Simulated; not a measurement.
A geometry relaxed with B3LYP-D3(BJ)/def2-TZVP, charge 0, multiplicity 1:

```xyz
10

C     -0.6560     0.1117    -0.3633
H     -1.7164     0.4778     1.4251
C      1.7502    -0.3960    -0.4916
H     -2.7093     0.5553    -0.1291
C      0.6560    -0.1118     0.2164
H      2.7093    -0.5552    -0.0178
H      1.7164    -0.4777    -1.5719
C     -1.7502     0.3960     0.3448
H      0.7235    -0.0368     1.2984
H     -0.7235     0.0368    -1.4452
```

Q: Write the SMILES of this molecule.

A: `C=CC=C`
